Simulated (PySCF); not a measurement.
C4H4S, SMILES s1cccc1. Heavy atoms are numbered as in [cH:1]1[cH:2][cH:3][s:4][cH:5]1. Hydrogens are named by the atom that carries them.

The structure is a stationary point at PBE0-D3(BJ)/def2-SVP.

These are CAM-B3LYP/def2-TZVP run with PySCF values and carry that method's errors.

Atomic charges (e), one atom of each kind:

```csv
atom,meta-Löwdin,IAO,Mulliken
C1 (CH),-0.15,(withheld),-0.16
C3 (CH),-0.27,(withheld),-0.16
S4,0.31,0.37,0.07
H on C1,0.13,(withheld),0.13
H on C3,0.14,0.17,0.15
```

Problem. Fill in the missing entries. (An estimate is asked for; the answer gives what the named calculation found.)

Solution. 
- C1 (CH), IAO: -0.18
- C3 (CH), IAO: -0.33
- H on C1, IAO: 0.16

Computed Mayer and Wiberg (Löwdin basis) orders of the bonds:
| bond | Mayer | Wiberg |
|---|---|---|
| C1–C2 | 1.26 | 1.44 |
| C2–C3 | 1.64 | 1.81 |
| C3–S4 | 1.27 | 1.57 |
| C1–C5 | 1.64 | 1.81 |
| S4–C5 | 1.27 | 1.57 |
